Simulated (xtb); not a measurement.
Here is a job for xtb.
```
$ xtb mol.xyz --gfn 1 --chrg -2 --uhf 1 --json

# file mol.xyz
2

N     -0.00000000    -0.00000000    -0.69049269
O      0.00000000     0.00000000     0.60418110
```

Q: What does this run give for the partial charges in atom order, total energy?

A: 
```yaml
partial_charges_in_atom_order: N1 -1.10, O2 -0.90
total_energy: -7.713412 Ha
```
These values are for a fixed geometry and don't describe a stable ion: isolated NO²⁻ would shed an electron. Here the highest occupied levels lie at +11.6 eV, and only the small basis holds their electrons on the molecule.
